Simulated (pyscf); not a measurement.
Homolytic dissociation enthalpies at 298 K of Al–Cl, Al–F, Cl–Ga, F–Ga, F–In bonds in 8 gas-phase molecules, in eV. Structures and frequencies: ωB97X-D3(BJ)/def2-SVP in PySCF. MP2 and CC: frozen core, UHF for open shells. ΔMP2 is the change of the MP2 total energy from the triple- to the quadruple-zeta basis. Both columns use the same structures and thermal terms. Rows were drawn at random from the closed-shell molecules with such a bond whose radicals are computed, keep their shape and have no isomer in the data more than 5 kcal/mol lower.

```
row      molecule           radicals  r²SCAN/def2-TZVP  CCSD(T)/def2-TZVPP + ΔMP2(QZVPP)
---  ------------  -----------------  ----------------  --------------------------------
1      Cl–GaH–SeH   Cl• + [HGa–SeH]•              4.52                              4.61
2     HO–Ga(OH)–F   [HO–Ga–OH]• + F•              5.41                                 ?
3     H₃C–Al(F)–F   [H₃C–Al–F]• + F•              6.72                              6.91
4    H₂N–In(F)–Cl  [H₂N–In–Cl]• + F•              4.58                              4.78
5         Cl–GaH₂        Cl• + GaH₂•              4.66                              4.72
6       HS–GaH–Cl    [HS–GaH]• + Cl•              4.55                              4.63
7       HO–AlH–Cl    [HO–AlH]• + Cl•              5.15                              5.22
8        F–InH–Cl     F• + [Cl–InH]•              4.73                              4.89
```

**Question.** Fit a line that carries the r²SCAN values to the last column and predict row 2.

**Answer.** In the 7 complete rows the last column lies 0.06 to 0.20 eV from r²SCAN (mean 0.12, median 0.09). Least squares gives y = -0.03 + 1.03·x with residuals of 0.05 eV (root mean square). For row 2: -0.03 + 1.03 × 5.41 = 5.54 eV. The computed value is 5.61 eV, 0.07 over the line. The CCSD(T) − MP2 part came from the unnamed code, without density fitting, on the same reference. The frozen core leaves the outer core shells of Ga and In (not of Al) correlated in the MP2 and CC values, and def2-TZVPP describes them poorly, which can shift differences by a few kcal/mol. Left out: the spin-orbit lowering of Cl, F. Elements up to Kr have no core potential and no relativistic terms here. Elements past Kr carry the def2 core potentials, without spin-orbit coupling.
